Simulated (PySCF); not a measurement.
Cards and structures have been mixed up. Pair them.

Structures:
1. `[SiH3]C[C@@H]1C[Si@@H](Cl)[SiH2]1` (C3H11ClSi3)
2. `FF` (F2)
3. `COc1nc(C#N)ns1` (C4H3N3OS)
4. `N#C[C@@H]1O[C@@H]1OC(F)F` (C4H3F2NO2)

Card P (geometry GFN2-xTB):
- Rotational constants A, B, C: 2.510, 1.071, 0.754 GHz
- Static isotropic polarisability (PBE0/def2-SVPD): 87.0 au
- Lowest singlet excitation (TDDFT PBE0/def2-SVPD): 5.24 eV (237 nm, f = 0.145)
- Dipole moment (PBE0/def2-SVPD): 5.59 D
- Lowest triplet excitation (Tamm–Dancoff) (TDA PBE0/def2-SVPD): 3.46 eV
- 13C chemical shifts (computed TMS as zero) by class (GIAO PBE0/pcSseg-1): 200.3 (1 C), 145.8 (1 C), 117.8 (1 C), 61.4 (1 C) ppm
- Isotropic shieldings of nuclei other than C and H, by class (GIAO PBE0/pcSseg-1): -60 (1 N), -46 (1 N), -17 (1 N), 201 (1 O), 139 (1 S) ppm

Card Q (geometry GFN2-xTB):
- Rotational constants A, B, C: 3.085, 0.507, 0.484 GHz
- Static isotropic polarisability (B3LYP/def2-SVPD): 131.6 au
- Point group: C1
- 13C chemical shifts (computed TMS as zero) by class (GIAO PBE0/pcSseg-1): 39.2 (1 C), 24.7 (1 C), 21.6 (1 C) ppm
- Strongest line among the 8 lowest singlet transitions (TDDFT B3LYP/def2-SVPD): S6 at 6.51 eV (190 nm, f = 0.114)
- Dipole moment (B3LYP/def2-SVPD): 1.49 D
- Lowest triplet excitation (Tamm–Dancoff) (TDA B3LYP/def2-SVPD): 4.97 eV

Card R (geometry GFN2-xTB):
- Rotational constant B (linear): 27.012 GHz
- Static isotropic polarisability (CAM-B3LYP/def2-SVPD): 8.4 au
- Strongest line among the 8 lowest singlet transitions (TDDFT CAM-B3LYP/def2-SVPD): S7 at 13.05 eV (95 nm, f = 0.467)
- HOMO energy (CAM-B3LYP/def2-SVPD): -13.63 eV
- Lowest triplet excitation (Tamm–Dancoff) (TDA CAM-B3LYP/def2-SVPD): 3.02 eV

Card S (geometry GFN2-xTB):
- Rotational constants A, B, C: 2.763, 1.062, 0.919 GHz
- Static isotropic polarisability (wB97X-D/def2-SVPD): 59.1 au
- Lowest singlet excitation (TDDFT wB97X-D/def2-SVPD): 7.13 eV (174 nm, f = 0.034)
- Lowest triplet excitation (Tamm–Dancoff) (TDA wB97X-D/def2-SVPD): 6.04 eV
- Dipole moment (wB97X-D/def2-SVPD): 5.30 D

Species are written as SMILES; each is one conformer at its optimised geometry, gas phase, non-relativistic unless stated. Electronic properties by PySCF. NMR classes are plain means over equivalent atoms (diastereotopic ones count apart unless rotation or inversion swaps them), as if these changed places fast.

Question: Which card belongs to which structure?

Answer: P = 3, Q = 1, R = 2, S = 4. What ties each card to its structure:
- 1 (card Q), C3H11ClSi3, monoisotopic mass 166.0 u, 7 heavy atoms: 3 C in 3 classes; the least shielded carbon (39.2 ppm) is an sp3 carbon bound to silicon; an asymmetric top with C = 0.484 GHz, the lowest such constant on the cards; polarisability 131.6 au for 88 electrons; dipole 1.49 D.
- 2 (card R), F2, monoisotopic mass 38.0 u, 2 heavy atoms: a linear rotor with B = 27.012 GHz, the highest such constant on the cards; polarisability 8.4 au for 18 electrons.
- 3 (card P), C4H3N3OS, monoisotopic mass 141.0 u, 9 heavy atoms: 4 C in 4 classes; the least shielded carbon (200.3 ppm) is an aromatic carbon bearing oxygen; an asymmetric top with C = 0.754 GHz; polarisability 87.0 au for 72 electrons; dipole 5.59 D.
- 4 (card S), C4H3F2NO2, monoisotopic mass 135.0 u, 9 heavy atoms: an asymmetric top with C = 0.919 GHz; polarisability 59.1 au for 68 electrons; dipole 5.30 D.

Wall-clock times: TDDFT CAM-B3LYP/def2-SVPD (2 atoms), 0.9 s; PBE0/pcSseg-1 NMR shielding (2 runs, 12 to 18 atoms), 30 to 36 s each; TDDFT PBE0/def2-SVPD (12 atoms), 44 s; TDDFT B3LYP/def2-SVPD (18 atoms), 59 s; TDDFT wB97X-D/def2-SVPD (12 atoms), 97 s. They ran on one thread of Arm Neoverse N1 or Arm Neoverse V1 (where recorded). Each time covers all that its run computed. Some hosts were shared with other jobs, which can slow a run.
